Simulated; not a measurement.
A small benchmark: atomisation enthalpy at 298 K

10 molecules with oxygen; the atomisation enthalpy at 298 K in kJ/mol, computed less measured. Shapes, held fixed at every level: PBE0-D4/def2-TZVP. Flexible molecules stand in one conformer, not always the lowest. Thermal terms are harmonic and unscaled (PBE0-D4/def2-TZVP); the spin-orbit lowering of the free atoms is taken from their spectra. Programs: an electronic-structure code. Measured values: Active Thermochemical Tables, CRC Handbook of Chemistry and Physics, NIST-JANAF tables.

Levels: A = HF/def2-SVP; B = wB97M-V/def2-TZVPP; C = B2PLYP/def2-TZVPP; D = CCSD(T)/def2-SVP.

```csv
molecule,from tabulated heats,A,B,C,D
H2O (water),927,-339,-9,-19,-86
SOF2 (thionyl fluoride),1229,-773,+49,+11,-238
C2H2O (ethynol),2026,-665,+1,-18,-118
CH4N2O (urea),3029,-1093,+14,-30,-229
C2H6OS (dimethyl sulfoxide),3419,-1141,+4,-51,-304
C3H4O3 (ethylene carbonate),4279,-1345,+18,-47,-222
C4H7NO (2-methyloxazoline),5246,-1528,+13,-57,-264
C4H9NO (SMILES CC(C)C(N)=O),5834,-1623,+19,-56,-276
C4H9NO (dimethylacetamide),5779,-1617,+19,-52,-270
C5H10O (cyclopentanol),6256,-1624,+7,-82,-270
```

Q: Sum up the errors.

A: 
```tsv
level	kind	mean error	mean absolute error	worst case
HF/def2-SVP	Hartree–Fock	-1174.8	1174.8	C5H10O
wB97M-V/def2-TZVPP	range-separated hybrid	+13.5	15.3	SOF2
B2PLYP/def2-TZVPP	double hybrid	-40.1	42.3	C5H10O
CCSD(T)/def2-SVP	coupled cluster or CI	-227.7	227.7	C2H6OS
```

On this set wB97M-V/def2-TZVPP has the smallest mean absolute error and HF/def2-SVP the largest. HF/def2-SVP is too low in 10 of 10; wB97M-V/def2-TZVPP is too high in 9 of 10; B2PLYP/def2-TZVPP is too low in 9 of 10; CCSD(T)/def2-SVP is too low in 10 of 10. The tabulated values of SOF2, CH4N2O are in doubt (older tables, estimates, or at odds with other calculations) and kept here. Over the 8 molecules whose values aren't doubted the mean absolute errors are A 1235.2; B 11.2; C 47.8; D 226.2. For HF/def2-SVP and B2PLYP/def2-TZVPP the error grows with the size of the molecule. Hartree–Fock lacks correlation and underbinds. Correlated wave functions converge slowly with the basis. The set is small.

Run times: 40 timed runs behind this (inputs of 3 to 16 atoms) needed 0.15 s to 5.4 min of wall time each (median 5.5 s), on 2 to 4 threads of various AMD EPYC and Arm Neoverse processors (where recorded), plus one NVIDIA H100 GPU for 12 of the runs. Of these: CCSD(T)/def2-SVP single point (10 runs), 0.15 to 11 s each on 2 to 4 threads, plus one NVIDIA H100 GPU for 3 of the runs; PBE0-D4/def2-TZVP vibrational analysis (10 runs), 0.8 s to 5.4 min each on 2 to 4 threads, plus one NVIDIA H100 GPU for 3 of the runs. Each time covers all that its run computed. Some hosts and some GPUs were shared, so the times are rough. The program was a development build.
